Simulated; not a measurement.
The molecule S₂, multiplicity 3 (the spin of the measured ground state).

```csv
level,bond energy D_e (eV),minus measured
SVWN5/def2-TZVPP,5.856,1.442
PBE/def2-TZVPP,4.995,0.581
r2SCAN/def2-TZVPP,4.809,0.395
B97M-V/def2-TZVPP,4.731,0.317
B3LYP/def2-TZVPP,4.471,0.056
PBE0/def2-TZVPP,4.627,0.212
BHLYP/def2-TZVPP,4.023,-0.391
CAM-B3LYP/def2-TZVPP,4.349,-0.065
wB97X-V/def2-TZVPP,4.563,0.149
wB97M-V/def2-TZVPP,4.562,0.147
B2PLYP/def2-TZVPP,4.424,0.010
CCSD/aug-cc-pV(T+d)Z,3.900,-0.515
CCSD/def2-TZVPP,3.851,-0.563
CCSD/aug-cc-pV(Q+d)Z,4.060,-0.355
CCSD/def2-QZVPP,4.035,-0.379
CCSD(T)/aug-cc-pV(T+d)Z,4.181,-0.233
CCSD(T)/def2-TZVPP,4.123,-0.291
CCSD(T)/aug-cc-pV(Q+d)Z,4.355,-0.059
CCSD(T)/def2-QZVPP,4.328,-0.086
```

Measured: 4.414 eV (measured D0 [from 0 K enthalpies of formation in NIST CCCBDB] plus the zero-point energy at CCSD(T)/CBS(aug-cc-pV(T+d)Z, aug-cc-pV(Q+d)Z); spin–orbit terms not removed).

The rows run from 3.851 (CCSD/def2-TZVPP) to 5.856 eV (SVWN5/def2-TZVPP). From def2-TZVPP to def2-QZVPP CCSD(T) changes by 0.205. The 11 functionals in def2-TZVPP without D3 or D4 span 1.833, from BHLYP to SVWN5.

D_e counts from the fitted minimum to each atom's lowest state at the same level, without counterpoise.

Frozen-core correlation.

Codes used: unnamed code (Gaussian orbitals). Each number belongs to the level named beside it.

The program is an electronic-structure code.
